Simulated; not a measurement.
A run for the program: R-B3LYP/def2-TZVPPD on CH4 (SMILES C). Files ending in .json are basis or fitting sets from the Basis Set Exchange.

Input:
```yaml
crystal:
  periodic: [false, false, false]
  atoms:
    - {symbol: C, position_ang: [-0.02385313, 0.00879321, -0.10415846]}
    - {symbol: H, position_ang: [-0.36699033, 1.00581050, -0.37762438]}
    - {symbol: H, position_ang: [0.89607436, 0.08771223, 0.47345059]}
    - {symbol: H, position_ang: [-0.78793375, -0.48643654, 0.49342690]}
    - {symbol: H, position_ang: [0.16271522, -0.57005005, -1.00766269]}
basis:
  gaussian:
    orbitals: def2-TZVPPD.json
hamiltonian:
  xc: {name: B3LYP}
scf: {lower_state_search: off}
```

The log:

```
WARN dft: RAYON_NUM_THREADS=1 ignored (pool sized by the plan → 1); use --threads N
Functional definition: B3LYP
these checks for a lower state are left out or cut short: stability, starts, cluster_reference, orbital_swaps, neighbouring_geometries, increment
integrals: 0.01 GiB planned
410 factors; their error is unknown
mean field: 0.21 GiB planned
mean field evaluation 1: about -1097.5712 eV, gradient 5.0e1 eV
mean field evaluation 2: about -1095.4072 eV, gradient 5.4e1 eV
mean field evaluation 4: about -1103.1404 eV, gradient 6.3e-2 eV
mean field evaluation 8: about -1103.1264 eV, gradient 1.1e-3 eV
mean field -1103.12639512 eV, -40.5391472946 hartree, gradient 3.5e-6 eV, S^2 0.000000; 0 other end points of the search recorded, 0 dependent functions left out
reference -1103.12658472 eV, -40.5391542625 hartree; 5, 5 occupied and 100, 100 virtual orbitals, 410 factors
Total energy: -1103.12658472 eV, -40.5391542625 hartree
Checks for a lower state left out: stability, starts, cluster_reference, orbital_swaps, neighbouring_geometries, increment
```

The calculation finished and met its thresholds.

Cost: about 0.4 core-seconds (a rough figure).
